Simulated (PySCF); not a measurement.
AlF3, SMILES [F][Al]([F])[F]. Atoms are numbered in the order given.

```xyz
4

Al     0.0000     0.0000     0.0000
F     -1.6366     0.0000     0.0000
F      0.8183     1.4173     0.0000
F      0.8183    -1.4173     0.0000
```

Geometry: TPSSh-D3(BJ)/def2-TZVP. The isomer is the one that the SMILES or the coordinates give; other isomers of the formula were not compared.

Calculation: PBE/def2-TZVPD (PySCF).

Mulliken values depend strongly on the basis, most of all with diffuse functions as here. Atomic charges (e):

```tsv
atom	meta-Löwdin	Mulliken	IAO
Al1	1.56	0.69	…
F2	-0.52	-0.23	…
F3	-0.52	-0.23	…
F4	-0.52	-0.23	…
```

Q: What belongs in the gaps? (The exact figures need the calculation; the answer reports its results.)

A: 
- Al1, IAO: 1.63
- F2, IAO: -0.54
- F3, IAO: -0.54
- F4, IAO: -0.54
